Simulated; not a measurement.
**Nudged elastic band run: CH$_{4}$NO**

Input file:

```yaml
crystal:
  periodic: [false, false, false]
  atoms:
    - { symbol: O, position_ang: [-1.242888, -0.352457, -0.080567] }
    - { symbol: C, position_ang: [-0.638812, -0.659457, -1.078834] }
    - { symbol: "N", position_ang: [1.167866, 0.819153, 1.132247] }
    - { symbol: H, position_ang: [0.437525, -0.44774, -1.193711] }
    - { symbol: H, position_ang: [-1.140163, -1.167861, -1.92441] }
    - { symbol: H, position_ang: [0.893693, 0.193739, 1.903373] }
    - { symbol: H, position_ang: [0.522777, 1.614624, 1.241901] }
magnetization:
  spin_polarized: true
  initial_magnetization: 1
basis:
  gaussian: { orbitals: def2-mTZVP }
hamiltonian:
  xc: b3lyp
neb:
  order_check: false
  images: 5
  f_tol: 0.05
  max_iterations: 60
  final_atoms:
    - { symbol: O, position_ang: [-0.6304095, 0.10964304, 0.16847482] }
    - { symbol: C, position_ang: [-0.32823965, -0.67378051, -0.90600949] }
    - { symbol: "N", position_ang: [0.58560896, 0.58538279, 0.79884517] }
    - { symbol: H, position_ang: [0.60644804, -0.47881106, -1.41443534] }
    - { symbol: H, position_ang: [-1.21557292, -1.00579783, -1.42602611] }
    - { symbol: H, position_ang: [0.69095064, -0.0258317, 1.61180834] }
    - { symbol: H, position_ang: [0.29121243, 1.48919628, 1.1673416] }
  initial_path:
    images:
      - { positions_ang: [[-1.242888, -0.352457, -0.080567], [-0.638812, -0.659457, -1.078834], [1.167866, 0.819153, 1.132247], [0.437525, -0.44774, -1.193711], [-1.140163, -1.167861, -1.92441], [0.893693, 0.193739, 1.903373], [0.522777, 1.614624, 1.241901]] }
      - { positions_ang: [[-1.06683731, -0.31687059, -0.01739057], [-0.58701233, -0.66503043, -1.05202267], [1.04176619, 0.8372905, 1.06905935], [0.4362056, -0.70489301, -1.21204072], [-1.15515611, -0.95117288, -1.89233779], [0.93549255, 0.20540971, 1.83422961], [0.39553942, 1.59526771, 1.27050178]] }
      - { positions_ang: [[-0.89078663, -0.28128418, 0.04578586], [-0.53521267, -0.67060386, -1.02521134], [0.91566638, 0.85542799, 1.00587171], [0.43488621, -0.96204603, -1.23037044], [-1.17014922, -0.73448477, -1.86026557], [0.9772921, 0.21708041, 1.76508622], [0.26830183, 1.57591142, 1.29910257]] }
      - { positions_ang: [[-0.71473594, -0.24569777, 0.10896229], [-0.483413, -0.67617729, -0.99840001], [0.78956657, 0.87356549, 0.94268406], [0.43356681, -1.21919904, -1.24870016], [-1.18514233, -0.51779665, -1.82819336], [1.01909165, 0.22875112, 1.69594283], [0.14106425, 1.55655513, 1.32770335]] }
      - { positions_ang: [[-0.68662713, -0.12725083, 0.1287998], [-0.43168855, -0.67537836, -0.96760317], [0.7215807, 0.77750459, 0.89473776], [0.49119389, -0.97240305, -1.30394522], [-1.19528586, -0.68046371, -1.69413761], [0.90971131, 0.14389018, 1.667898], [0.19111364, 1.53410218, 1.27424943]] }
      - { positions_ang: [[-0.65851831, -0.0088039, 0.14863731], [-0.3799641, -0.67457944, -0.93680633], [0.65359483, 0.68144369, 0.84679147], [0.54882096, -0.72560705, -1.35919028], [-1.20542939, -0.84313077, -1.56008186], [0.80033098, 0.05902924, 1.63985317], [0.24116304, 1.51164923, 1.22079552]] }
      - { positions_ang: [[-0.6304095, 0.10964304, 0.16847482], [-0.32823965, -0.67378051, -0.90600949], [0.58560896, 0.58538279, 0.79884517], [0.60644804, -0.47881106, -1.41443534], [-1.21557292, -1.00579783, -1.42602611], [0.69095064, -0.0258317, 1.61180834], [0.29121243, 1.48919628, 1.1673416]] }
```

Command:

```bash
$ dft run input.yaml --threads 2 --pin off --max-ram 3072MiB --backend cpu --events-out ev --progress --plain --runs-dir out
```

Output, in part (warnings, iteration lines, the closing report on the highest movable image, with atoms numbered from 0):

```
NEB end point (image 0): max|allowed force component| = 7.767e-3 eV/Å (the criterion of neb.relax_end_points is 1.000e-2)
NEB end point (image 6): max|allowed force component| = 1.246e-2 eV/Å (the criterion of neb.relax_end_points is 1.000e-2)
NEB iter   1: max|band force component| = 3.323e0 eV/Å  barrier→ = 1.3177 eV  barrier← = 0.5397 eV  Δτ_max = 0.1973 Å  (232 SCF iters)
NEB iter   2: max|band force component| = 2.021e0 eV/Å  barrier→ = 0.9694 eV  barrier← = 0.1913 eV  Δτ_max = 0.1977 Å  (204 SCF iters)
NEB iter   3: max|band force component| = 2.960e0 eV/Å  barrier→ = 0.9249 eV  barrier← = 0.1468 eV  Δτ_max = 0.1048 Å  (200 SCF iters)
NEB iter   4: max|band force component| = 9.523e-1 eV/Å  barrier→ = 0.8538 eV  barrier← = 0.0757 eV  Δτ_max = 0.0959 Å  (189 SCF iters)
NEB iter   5: max|band force component| = 1.460e0 eV/Å  barrier→ = 0.9041 eV  barrier← = 0.1260 eV  Δτ_max = 0.0474 Å  (185 SCF iters)
NEB iter   6: max|band force component| = 7.154e-1 eV/Å  barrier→ = 0.8153 eV  barrier← = 0.0373 eV  Δτ_max = 0.0476 Å  (185 SCF iters)
NEB iter   7: max|band force component| = 1.314e0 eV/Å  barrier→ = 0.8136 eV  barrier← = 0.0355 eV  Δτ_max = 0.0241 Å  (183 SCF iters)
NEB iter   8: max|band force component| = 8.670e-1 eV/Å  barrier→ = 0.8099 eV  barrier← = 0.0319 eV  Δτ_max = 0.0459 Å  (184 SCF iters)
NEB iter   9: max|band force component| = 2.521e0 eV/Å  barrier→ = 0.9109 eV  barrier← = 0.1328 eV  CI = image 4  Δτ_max = 0.0948 Å  (182 SCF iters)
NEB iter  10: max|band force component| = 2.448e0 eV/Å  barrier→ = 0.9906 eV  barrier← = 0.2125 eV  CI = image 4  Δτ_max = 0.0478 Å  (192 SCF iters)
NEB iter  11: max|band force component| = 2.031e0 eV/Å  barrier→ = 0.9978 eV  barrier← = 0.2197 eV  CI = image 4  Δτ_max = 0.0955 Å  (185 SCF iters)
NEB iter  12: max|band force component| = 1.420e0 eV/Å  barrier→ = 1.0063 eV  barrier← = 0.2282 eV  CI = image 4  Δτ_max = 0.1900 Å  (181 SCF iters)
NEB iter  13: max|band force component| = 1.125e0 eV/Å  barrier→ = 1.0000 eV  barrier← = 0.2219 eV  CI = image 4  Δτ_max = 0.1891 Å  (185 SCF iters)
NEB iter  14: max|band force component| = 8.909e-1 eV/Å  barrier→ = 1.0923 eV  barrier← = 0.3142 eV  CI = image 4  Δτ_max = 0.0922 Å  (186 SCF iters)
NEB iter  15: max|band force component| = 1.740e0 eV/Å  barrier→ = 1.0637 eV  barrier← = 0.2857 eV  CI = image 4  Δτ_max = 0.0483 Å  (178 SCF iters)
NEB iter  16: max|band force component| = 8.130e-1 eV/Å  barrier→ = 1.0465 eV  barrier← = 0.2684 eV  CI = image 4  Δτ_max = 0.0475 Å  (182 SCF iters)
NEB iter  17: max|band force component| = 1.352e0 eV/Å  barrier→ = 1.0412 eV  barrier← = 0.2631 eV  CI = image 4  Δτ_max = 0.0240 Å  (180 SCF iters)
NEB iter  18: max|band force component| = 9.175e-1 eV/Å  barrier→ = 1.0375 eV  barrier← = 0.2594 eV  CI = image 4  Δτ_max = 0.0240 Å  (182 SCF iters)
NEB iter  19: max|band force component| = 3.339e-1 eV/Å  barrier→ = 1.0359 eV  barrier← = 0.2579 eV  CI = image 4  Δτ_max = 0.0477 Å  (179 SCF iters)
NEB iter  20: max|band force component| = 1.170e0 eV/Å  barrier→ = 1.0353 eV  barrier← = 0.2572 eV  CI = image 4  Δτ_max = 0.0241 Å  (178 SCF iters)
NEB iter  21: max|band force component| = 4.756e-1 eV/Å  barrier→ = 1.0345 eV  barrier← = 0.2564 eV  CI = image 4  Δτ_max = 0.0478 Å  (183 SCF iters)
NEB iter  22: max|band force component| = 7.108e-1 eV/Å  barrier→ = 1.0338 eV  barrier← = 0.2557 eV  CI = image 4  Δτ_max = 0.0238 Å  (178 SCF iters)
NEB iter  23: max|band force component| = 2.182e-1 eV/Å  barrier→ = 1.0329 eV  barrier← = 0.2548 eV  CI = image 4  Δτ_max = 0.0479 Å  (174 SCF iters)
NEB iter  24: max|band force component| = 3.856e-2 eV/Å  barrier→ = 1.0323 eV  barrier← = 0.2542 eV  CI = image 4  Δτ_max = 0.0215 Å  (179 SCF iters)
NEB iter  25: max|band force component| = 5.189e-2 eV/Å  barrier→ = 1.0316 eV  barrier← = 0.2535 eV  CI = image 4  Δτ_max = 0.0962 Å  (35 SCF iters)
NEB iter  26: max|band force component| = 1.795e0 eV/Å  barrier→ = 1.0312 eV  barrier← = 0.2531 eV  CI = image 4  Δτ_max = 0.0479 Å  (181 SCF iters)
NEB iter  27: max|band force component| = 7.546e-1 eV/Å  barrier→ = 1.0309 eV  barrier← = 0.2529 eV  CI = image 4  Δτ_max = 0.1014 Å  (178 SCF iters)
NEB iter  28: max|band force component| = 2.450e0 eV/Å  barrier→ = 1.0308 eV  barrier← = 0.2527 eV  CI = image 4  Δτ_max = 0.0469 Å  (183 SCF iters)
NEB iter  29: max|band force component| = 1.268e0 eV/Å  barrier→ = 1.0307 eV  barrier← = 0.2526 eV  CI = image 4  Δτ_max = 0.0233 Å  (183 SCF iters)
NEB iter  30: max|band force component| = 8.124e-1 eV/Å  barrier→ = 1.0306 eV  barrier← = 0.2525 eV  CI = image 4  Δτ_max = 0.0484 Å  (171 SCF iters)
NEB iter  31: max|band force component| = 1.653e0 eV/Å  barrier→ = 1.0306 eV  barrier← = 0.2525 eV  CI = image 4  Δτ_max = 0.0236 Å  (162 SCF iters)
NEB iter  32: max|band force component| = 4.184e-1 eV/Å  barrier→ = 1.0306 eV  barrier← = 0.2525 eV  CI = image 4  Δτ_max = 0.0464 Å  (166 SCF iters)
NEB iter  33: max|band force component| = 6.708e-1 eV/Å  barrier→ = 1.0306 eV  barrier← = 0.2525 eV  CI = image 4  Δτ_max = 0.0234 Å  (162 SCF iters)
NEB iter  34: max|band force component| = 7.720e-1 eV/Å  barrier→ = 1.0306 eV  barrier← = 0.2525 eV  CI = image 4  Δτ_max = 0.0111 Å  (155 SCF iters)
NEB iter  35: max|band force component| = 5.476e-1 eV/Å  barrier→ = 1.0306 eV  barrier← = 0.2525 eV  CI = image 4  Δτ_max = 0.0117 Å  (156 SCF iters)
NEB iter  36: max|band force component| = 5.580e-1 eV/Å  barrier→ = 1.0306 eV  barrier← = 0.2525 eV  CI = image 4  Δτ_max = 0.0058 Å  (156 SCF iters)
NEB iter  37: max|band force component| = 3.069e-1 eV/Å  barrier→ = 1.0306 eV  barrier← = 0.2525 eV  CI = image 4  Δτ_max = 0.0058 Å  (149 SCF iters)
NEB iter  38: max|band force component| = 1.845e-1 eV/Å  barrier→ = 1.0306 eV  barrier← = 0.2525 eV  CI = image 4  Δτ_max = 0.0028 Å  (153 SCF iters)
NEB iter  39: max|band force component| = 1.221e-1 eV/Å  barrier→ = 1.0306 eV  barrier← = 0.2525 eV  CI = image 4  Δτ_max = 0.0059 Å  (139 SCF iters)
NEB iter  40: max|band force component| = 3.263e-1 eV/Å  barrier→ = 1.0306 eV  barrier← = 0.2525 eV  CI = image 4  Δτ_max = 0.0028 Å  (149 SCF iters)
NEB iter  41: max|band force component| = 1.719e-1 eV/Å  barrier→ = 1.0306 eV  barrier← = 0.2525 eV  CI = image 4  Δτ_max = 0.0058 Å  (136 SCF iters)
NEB iter  42: max|band force component| = 9.882e-2 eV/Å  barrier→ = 1.0306 eV  barrier← = 0.2525 eV  CI = image 4  Δτ_max = 0.0058 Å  (153 SCF iters)
NEB iter  43: max|band force component| = 4.903e-1 eV/Å  barrier→ = 1.0306 eV  barrier← = 0.2525 eV  CI = image 4  Δτ_max = 0.0029 Å  (144 SCF iters)
NEB iter  44: max|band force component| = 1.572e-1 eV/Å  barrier→ = 1.0306 eV  barrier← = 0.2525 eV  CI = image 4  Δτ_max = 0.0058 Å  (134 SCF iters)
NEB iter  45: max|band force component| = 2.830e-1 eV/Å  barrier→ = 1.0306 eV  barrier← = 0.2525 eV  CI = image 4  Δτ_max = 0.0029 Å  (140 SCF iters)
NEB iter  46: max|band force component| = 6.450e-2 eV/Å  barrier→ = 1.0306 eV  barrier← = 0.2525 eV  CI = image 4  Δτ_max = 0.0058 Å  (146 SCF iters)
NEB iter  47: max|band force component| = 4.168e-1 eV/Å  barrier→ = 1.0306 eV  barrier← = 0.2525 eV  CI = image 4  Δτ_max = 0.0029 Å  (152 SCF iters)
NEB iter  48: max|band force component| = 1.483e-1 eV/Å  barrier→ = 1.0306 eV  barrier← = 0.2525 eV  CI = image 4  Δτ_max = 0.0058 Å  (146 SCF iters)
NEB iter  49: max|band force component| = 2.170e-1 eV/Å  barrier→ = 1.0306 eV  barrier← = 0.2525 eV  CI = image 4  Δτ_max = 0.0029 Å  (145 SCF iters)
NEB iter  50: max|band force component| = 1.562e-1 eV/Å  barrier→ = 1.0306 eV  barrier← = 0.2525 eV  CI = image 4  Δτ_max = 0.0029 Å  (147 SCF iters)
NEB iter  51: max|band force component| = 9.307e-2 eV/Å  barrier→ = 1.0306 eV  barrier← = 0.2525 eV  CI = image 4  Δτ_max = 0.0029 Å  (143 SCF iters)
NEB iter  52: max|band force component| = 1.467e-1 eV/Å  barrier→ = 1.0306 eV  barrier← = 0.2525 eV  CI = image 4  Δτ_max = 0.0015 Å  (152 SCF iters)
NEB iter  53: max|band force component| = 5.512e-2 eV/Å  barrier→ = 1.0306 eV  barrier← = 0.2525 eV  CI = image 4  Δτ_max = 0.0007 Å  (123 SCF iters)
NEB iter  54: max|band force component| = 3.315e-2 eV/Å  barrier→ = 1.0306 eV  barrier← = 0.2525 eV  CI = image 4  Δτ_max = 0.0000 Å  (283 SCF iters)
Total energy: -4637.05635481 eV, -170.4086779294 hartree
Atom 0 at    -0.540620    -0.310135     0.296131 Å, force     0.000000    -0.000002    -0.000001 eV/Å
Atom 1 at    -0.415898    -0.657030    -0.941401 Å, force    -0.000001     0.000001    -0.000000 eV/Å
Atom 2 at     0.683661     0.726722     0.810503 Å, force     0.000002    -0.000000     0.000001 eV/Å
Atom 3 at     0.518718    -1.079192    -1.303314 Å, force     0.000000    -0.000001     0.000000 eV/Å
Atom 4 at    -1.211492    -0.403596    -1.640463 Å, force    -0.000000     0.000000     0.000001 eV/Å
Atom 5 at     0.900332     0.232938     1.680364 Å, force    -0.000001     0.000000     0.000001 eV/Å
Atom 6 at     0.065296     1.490294     1.098179 Å, force     0.000000     0.000001    -0.000001 eV/Å
Dipole moment:    -0.033948     0.060064     0.073634 e Å
```

The run converged. The band force fell under the threshold earlier too, but the program's further tests of the path sent the band on. A vibrational analysis at the climbing image gives one clearly imaginary mode, 667i cm⁻¹: a first-order saddle point.

Final band (atoms are numbered from 1 in the order of the input):

```
image  path coordinate (Å)  energy (kJ/mol)  O1–N3 (Å)
    0                 0.00              0.0       2.94
    1                 0.61             -0.2       3.04
    2                 1.21              1.1       2.95
    3                 1.81              9.2       2.48
    4                 2.40             99.4       1.68
    5                 2.98             80.1       1.46
    6                 3.55             75.1       1.45
```

The run took 3.5 min on 2 threads of AMD EPYC 9R14 (Zen 4), on a shared host, peak memory 0.2 GiB.
